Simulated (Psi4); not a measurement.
**MP2/cc-pVQZ-F12 (density fitting, density fitting for correlation, sweep point 3) run of [NO2]+ (SMILES O=[N+]=O)**

Aim: the vertical singlet–triplet gap of [NO2]+ at MP2/cc-pVQZ-F12 (density fitting, density fitting for correlation, sweep point 3), from 2 runs. 

Program for the calculation: Psi4 1.11.

## (1) The molecule

[NO2]+ has 3 atoms, charge +1, and is taken as a singlet. As SMILES, `O=[N+]=O`. Geometry: relaxed at PBE0-D4/def2-TZVP.

Bond lengths: O1–N2 1.110 Å, N2–O3 1.110 Å. Angles: O1–N2–O3 180.0°.

## (2) A single-point energy at MP2/cc-pVQZ-F12 (density fitting, density fitting for correlation, sweep point 3)

no2.py reads:

```python
import psi4

psi4.set_memory(1600000000)
psi4.set_num_threads(1)
psi4.core.set_output_file('no2.out', False)

geom = psi4.geometry("""
1 1
O     -1.08277527     1.75181391    -0.39604880
N     -0.00001890    -0.00001890     0.00000000
O      1.08279417    -1.75179501     0.39604880
units au
symmetry c1
""")

psi4.set_options({
    'basis': 'cc-pVQZ-F12',
    'puream': True,
    'scf_type': 'df',
    'num_frozen_docc': 3,
})

e, wfn = psi4.energy("mp2", return_wfn=True)
print(f'total energy {e:.8f} hartree = {e * 27.211386:.5f} eV')
```

Command:

```console
$ python no2.py
```

no2.out:

```text
[...]
  Running in c1 symmetry.
[...]
  Nuclear repulsion =   68.664162361828446
[...]
  Multiplicity = 1
[...]
  Nalpha       = 11
  Nbeta        = 11
[...]
    Number of basis functions: 261
[...]
   @DF-RHF iter   1:  -203.63941306767484    3.26440e-01   2.36942e-03 ADIIS/DIIS
[...]
   @DF-RHF iter  10:  -203.78659036935696   -9.80549e-11   2.26503e-09 DIIS
[...]
    Orbital Energies [Eh]
    ---------------------
    Doubly Occupied:
       1A    -21.102998     2A    -21.102922     3A    -16.309389
       4A     -2.115313     5A     -1.975858     6A     -1.266147
       7A     -1.201122     8A     -1.201122     9A     -1.178944
      10A     -0.923000    11A     -0.923000
[...]
  @DF-RHF Final Energy:  -203.78659036935696
   => Energetics <=
    Nuclear Repulsion Energy =             68.6641623618284456
    One-Electron Energy =                -406.3018732362595529
    Two-Electron Energy =                 133.8511205050741353
    Total Energy =                       -203.7865903693569578
[...]
 Multipole Moments:
 ------------------------------------------------------------------------------------
     Multipole            Electronic (a.u.)      Nuclear  (a.u.)        Total (a.u.)
 ------------------------------------------------------------------------------------
 L = 1.  Multiply by 2.5417464519 to convert [e a0] to [Debye]
 Dipole X            :         -0.0000182            0.0000001           -0.0000181
 Dipole Y            :          0.0000008           -0.0000000            0.0000008
 Dipole Z            :         -0.0000271            0.0000000           -0.0000270
 Magnitude           :                                                    0.0000325
[...]
```

Standard output:

```text
total energy -204.52719117 hartree = -5565.46835 eV
```

Run time: 8.4 s. Hardware: 1 thread of Intel Xeon at 2.70GHz, shared host; peak memory 0.56 GiB.

## (3) The triplet at the same level

calc.py reads:

```python
import psi4

psi4.set_memory('1600 MB')
psi4.set_num_threads(1)
psi4.set_output_file('no2.out', False)

mol = psi4.geometry("""
1 3
O     -1.08277527     1.75181391    -0.39604880
N     -0.00001890    -0.00001890     0.00000000
O      1.08279417    -1.75179501     0.39604880
units bohr
symmetry c1
""")

psi4.set_options({
    'basis': 'cc-pVQZ-F12',
    'reference': 'uhf',
    'puream': True,
    'scf_type': 'df',
    'num_frozen_docc': 3,
    'maxiter': 100,
})

result = psi4.energy("mp2", molecule=mol)
print(f'total energy {result:.8f} hartree = {result * 27.211386:.5f} eV')
```

Command:

```console
$ python calc.py
```

no2.out:

```text
[...]
  Running in c1 symmetry.
[...]
  Nuclear repulsion =   68.664162361828446
[...]
  Multiplicity = 3
[...]
  Nalpha       = 12
  Nbeta        = 10
[...]
    Number of basis functions: 261
[...]
   @DF-UHF iter   1:  -203.48975757840077    4.76096e-01   1.91932e-03 DIIS/ADIIS
[...]
   @DF-UHF iter  13:  -203.62168871476928   -5.65308e-11   7.86880e-09 DIIS
[...]
   @S^2 Observed:                2.019593797E+00
[...]
    Orbital Energies [Eh]
    ---------------------
    Alpha Occupied:
       1A    -21.126375     2A    -21.126329     3A    -16.145193
       4A     -2.122176     5A     -1.999922     6A     -1.312437
       7A     -1.306518     8A     -1.200211     9A     -1.178127
      10A     -1.128766    11A     -0.970282    12A     -0.731113
    Alpha Virtual:
      13A     -0.189240    14A     -0.151598    15A     -0.086018
      16A     -0.083739    17A     -0.075667    18A     -0.035322
      19A     -0.020527    20A     -0.018270    21A      0.006750
      22A      0.032660    23A      0.037403    24A      0.040307
      25A      0.070510    26A      0.136262    27A      0.144912
[...]
  @DF-UHF Final Energy:  -203.62168871476928
   => Energetics <=
    Nuclear Repulsion Energy =             68.6641623618284456
    One-Electron Energy =                -406.5587977007646714
    Two-Electron Energy =                 134.2729466241669343
    Total Energy =                       -203.6216887147692773
  UHF NO Occupations:
  HONO-2 :   10  A 1.9959520
  HONO-1 :   11  A 1.0000000
[...]
 Multipole Moments:
 ------------------------------------------------------------------------------------
     Multipole            Electronic (a.u.)      Nuclear  (a.u.)        Total (a.u.)
 ------------------------------------------------------------------------------------
 L = 1.  Multiply by 2.5417464519 to convert [e a0] to [Debye]
 Dipole X            :          0.0000149            0.0000001            0.0000150
 Dipole Y            :         -0.0000007           -0.0000000           -0.0000007
 Dipole Z            :          0.0000076            0.0000000            0.0000076
 Magnitude           :                                                    0.0000168
[...]
```

On the terminal:

```text
total energy -204.24119275 hartree = -5557.68593 eV
```

Run time: 15 s. Hardware: 1 thread of Intel Xeon at 2.70GHz, shared host; peak memory 0.56 GiB.

## (4) Summary of results

At MP2/cc-pVQZ-F12 (density fitting, density fitting for correlation, sweep point 3), 3 core orbitals frozen:

| quantity | value |
| --- | --- |
| singlet: total energy | -204.52719 Eh |
| singlet: HOMO energy (Hartree–Fock orbitals) | -25.12 eV |
| singlet: LUMO energy (Hartree–Fock orbitals) | -6.03 eV |
| singlet: HOMO–LUMO gap (Hartree–Fock orbitals) | 19.08 eV |
| singlet: correlation energy (3 core orbitals frozen) | -740.6 mEh |
| triplet: total energy | -204.24119 Eh |
| triplet: HOMO energy (Hartree–Fock orbitals) (highest over α and β) | -19.89 eV |
| triplet: LUMO energy (Hartree–Fock orbitals) (lowest over α and β) | -10.11 eV |
| triplet: correlation energy (3 core orbitals frozen) | -619.5 mEh |
| triplet: ⟨S²⟩ of the reference determinant | 2.020 |
| vertical energy of the triplet above the singlet | 7.782 eV |

What this shows: At this shape the triplet lies 7.78 eV (751 kJ/mol) above the singlet.
